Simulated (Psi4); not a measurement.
# C4H8O (2-butanone) at BHLYP/6-31G(d) (spherical functions)

What is the vertical singlet–triplet gap of C4H8O (2-butanone) at BHLYP/6-31G* (spherical functions)? 

The results are computed with Psi4 1.11.

## 1. Starting point

The species is C4H8O (13 atoms), meant as a singlet with charge 0. SMILES: `CCC(C)=O`. Geometry: relaxed at PBE0-D4/def2-TZVP. This is one conformer, not always the lowest.

Bond lengths: C1–C2 1.527 Å, C2–C3 1.512 Å, C3–C4 1.505 Å, C3–O5 1.206 Å, C1–H6 1.091 Å, C1–H7 1.092 Å, C1–H8 1.093 Å, C2–H9 1.094 Å, C2–H10 1.092 Å, C4–H11 1.093 Å, C4–H12 1.095 Å, C4–H13 1.088 Å. Some angles: C1–C2–C3 110.3°, C2–C3–C4 116.7°, C2–C3–O5 121.3°, C4–C3–O5 121.9°, C1–C2–H9 109.9°, C1–C2–H10 110.0°, C3–C2–H9 110.1°, C3–C2–H10 107.8°, C2–C1–H6 110.6°, C2–C1–H7 110.5°.

## 2. The energy at BHLYP/6-31G(d) (spherical functions)

Contents of run.py:

```python
import psi4

psi4.set_memory('1600 MB')
psi4.set_num_threads(1)
psi4.core.set_output_file('c4h8o.out', False)

geom = psi4.geometry("""
0 1
C
C 1 1.527326
C 2 1.51177 1 110.31422
C 3 1.505219 2 116.7423 1 -88.75306
O 3 1.206311 4 121.92931 2 -178.84759
H 1 1.091434 2 110.63073 3 -179.20269
H 1 1.091604 6 108.18219 2 -121.17911
H 1 1.092855 6 107.66916 7 -116.55654
H 2 1.094108 3 110.14589 5 -148.40196
H 2 1.091555 9 108.67653 3 -117.87651
H 4 1.093103 3 111.04291 5 -132.96884
H 4 1.094728 11 106.74172 3 118.59866
H 4 1.088346 11 110.32396 12 118.64773
symmetry c1
""")

options = {'basis': '6-31G*', 'puream': True, 'e_convergence': 1e-09, 'd_convergence': 1e-08, 'scf_type': 'pk', 'dft_radial_points': 99, 'dft_spherical_points': 590}
psi4.set_options(options)

result, w = psi4.energy("bhhlyp", return_wfn=True)
print(f'total energy {result:.8f} hartree = {result * 27.211386:.5f} eV')
for k, v in sorted(psi4.core.scalar_variables().items()):
    print(f'{k:45s} {v:18.10f}')
```

Started as:

```
python run.py
```

c4h8o.out:

```text
[...]
  Running in c1 symmetry.
[...]
  Nuclear repulsion =  176.998017222249644
[...]
  Multiplicity = 1
[...]
  Nalpha       = 20
  Nbeta        = 20
[...]
    Number of basis functions: 86
[...]
   @RKS iter   1:  -232.08457169439760   -5.97142e-01   8.02214e-03 DIIS/ADIIS
[...]
   @RKS iter  12:  -232.32064219701596   -1.96110e-12   5.91017e-09 DIIS
[...]
    Orbital Energies [Eh]
    ---------------------
    Doubly Occupied:
       1A    -19.677516     2A    -10.679084     3A    -10.591233
       4A    -10.587331     5A    -10.586936     6A     -1.177035
       7A     -0.904057     8A     -0.841800     9A     -0.742008
      10A     -0.612060    11A     -0.546965    12A     -0.540132
      13A     -0.514470    14A     -0.489153    15A     -0.472778
      16A     -0.451418    17A     -0.436948    18A     -0.415847
      19A     -0.399074    20A     -0.308571
[...]
  @RKS Final Energy:  -232.32064219701596
   => Energetics <=
    Nuclear Repulsion Energy =            176.9980172222496435
    One-Electron Energy =                -664.2662938918249438
    Two-Electron Energy =                 272.2153414292602065
    DFT Exchange-Correlation Energy =     -17.2677069567008878
    Empirical Dispersion Energy =           0.0000000000000000
    VV10 Nonlocal Energy =                  0.0000000000000000
    Total Energy =                       -232.3206421970159852
[...]
 Multipole Moments:
 ------------------------------------------------------------------------------------
     Multipole            Electronic (a.u.)      Nuclear  (a.u.)        Total (a.u.)
 ------------------------------------------------------------------------------------
 L = 1.  Multiply by 2.5417464519 to convert [e a0] to [Debye]
 Dipole X            :          3.2673170           -4.2173181           -0.9500011
 Dipole Y            :         -2.4449978            3.0339617            0.5889638
 Dipole Z            :          2.8114724           -3.0823869           -0.2709144
 Magnitude           :                                                    1.1501196
[...]
```

Standard output:

```text
total energy -232.32064220 hartree = -6321.76667 eV
CURRENT ENERGY                                   -232.3206421970
CURRENT REFERENCE ENERGY                         -232.3206421970
DD SOLVATION ENERGY                                 0.0000000000
DFT FUNCTIONAL TOTAL ENERGY                      -232.3206421970
DFT TOTAL ENERGY                                 -232.3206421970
DFT VV10 ENERGY                                     0.0000000000
DFT XC ENERGY                                     -17.2677069567
GRID ELECTRONS ALPHA                               19.9999995249
GRID ELECTRONS BETA                                19.9999995249
GRID ELECTRONS TOTAL                               39.9999990498
NUCLEAR REPULSION ENERGY                          176.9980172222
ONE-ELECTRON ENERGY                              -664.2662938918
PCM POLARIZATION ENERGY                             0.0000000000
PE ENERGY                                           0.0000000000
SCF ITERATION ENERGY                             -232.3206421970
SCF ITERATIONS                                     12.0000000000
SCF TOTAL ENERGY                                 -232.3206421970
TWO-ELECTRON ENERGY                               272.2153414293
XC GRID RADIAL POINTS                              99.0000000000
XC GRID SPHERICAL POINTS                          590.0000000000
XC GRID TOTAL POINTS                           707256.0000000000
```

Wall time 27 s (1 thread of Intel Xeon Platinum 8488C (Sapphire Rapids), shared host); peak memory 0.87 GiB.

## 3. The triplet: energy and forces at UBHLYP/6-31G(d) (spherical functions)

Contents of job.json:

```json
{
  "schema_name": "qcschema_input",
  "schema_version": 1,
  "molecule": {
    "schema_name": "qcschema_molecule",
    "schema_version": 2,
    "symbols": ["C", "C", "C", "C", "O", "H", "H", "H", "H", "H", "H", "H", "H"],
    "geometry": [-2.16487025, 2.1327449, -0.82770004, 0.19653152, 1.63763666, 0.7562684, 1.73401269, -0.47961249, -0.39041742, 1.09774191, -3.12239448, 0.44729817, 3.3616338, -0.06217199, -1.93092215, -3.26884825, 3.67797396, -0.02305466, -1.6463294, 2.64845116, -2.7565435, -3.38601127, 0.46959694, -0.91595025, -0.34336324, 1.15726828, 2.69342665, 1.38195671, 3.32516209, 0.80011004, -0.94448512, -3.43249853, 0.43633776, 1.72872146, -3.37731853, 2.40089704, 2.0361799, -4.50170557, -0.7555125],
    "molecular_charge": 0,
    "molecular_multiplicity": 3,
    "fix_symmetry": "c1"
  },
  "driver": "gradient",
  "model": {
    "method": "bhhlyp",
    "basis": "6-31G*"
  },
  "keywords": {
    "reference": "uks",
    "puream": true,
    "e_convergence": 1e-09,
    "d_convergence": 1e-08,
    "scf_type": "pk",
    "dft_radial_points": 99,
    "dft_spherical_points": 590,
    "maxiter": 200,
    "scf_properties": ["MAYER_INDICES", "QUADRUPOLE", "WIBERG_LOWDIN_INDICES"]
  }
}
```

Started as:

```
psi4 --qcschema job.json -n 1 --memory 1600MB
```

stdout (excerpt; [...] marks lines left out):

```text
[...]
  Running in c1 symmetry.
[...]
  Nuclear repulsion =  176.998044832696507
[...]
  Multiplicity = 3
[...]
  Nalpha       = 21
  Nbeta        = 19
[...]
    Number of basis functions: 86
[...]
   @UKS iter   1:  -231.98016565971767   -4.92734e-01   6.75524e-03 DIIS/ADIIS
[...]
   @UKS iter  18:  -232.18318568209418   -2.47269e-12   5.69283e-09 DIIS
[...]
   @S^2 Observed:                2.008678488E+00
[...]
  @UKS Final Energy:  -232.18318568209418
   => Energetics <=
    Nuclear Repulsion Energy =            176.9980448326965075
    One-Electron Energy =                -664.0043567438729042
    Two-Electron Energy =                 272.0977866439490072
    DFT Exchange-Correlation Energy =     -17.2746604148667764
    Empirical Dispersion Energy =           0.0000000000000000
    VV10 Nonlocal Energy =                  0.0000000000000000
    Total Energy =                       -232.1831856820941766
[...]
 Multipole Moments:
[...]
  -Total Gradient:
     Atom            X                  Y                   Z
    ------   -----------------  -----------------  -----------------
       1        0.005264368822    -0.005086336154     0.000635895394
       2       -0.003194730545    -0.005026285959     0.011296975937
       3        0.112691348267     0.032173879397    -0.111363862536
       4       -0.006849163824    -0.000384709724    -0.001012225360
       5       -0.106440499645    -0.028052620279     0.101155073695
       6        0.000350549805     0.000579206304     0.001169550703
       7        0.001314275000     0.000881941595    -0.003314783406
       8       -0.003088303231    -0.002580465857    -0.000406339602
       9       -0.004489898130     0.000498372853     0.003411688925
      10        0.003980657459    -0.000574829872    -0.003407087731
      11       -0.002624577557     0.001128910554     0.003340187586
      12       -0.000418325387     0.005246975662     0.001275341806
[...]
```

Run time: 58 s. Hardware: 1 thread of Intel Xeon Platinum 8488C (Sapphire Rapids), shared host; peak memory 0.87 GiB.

## 4. What came out

At BHLYP/6-31G* (spherical functions):

| quantity | value |
| --- | --- |
| singlet: total energy | -232.32064 Eh |
| singlet: dipole moment | 2.92 D |
| singlet: HOMO energy | -8.40 eV |
| singlet: LUMO energy | 1.33 eV |
| singlet: HOMO–LUMO gap | 9.72 eV |
| triplet: total energy | -232.18319 Eh |
| triplet: dipole moment | 1.53 D |
| triplet: HOMO energy (highest over α and β) | -4.33 eV |
| triplet: LUMO energy (lowest over α and β) | -2.18 eV |
| triplet: ⟨S²⟩ | 2.009 |
| triplet: largest force on an atom | 8.313 eV/Å |
| vertical energy of the triplet above the singlet | 3.740 eV |

What this shows: At this shape the triplet lies 3.74 eV (361 kJ/mol) above the singlet.
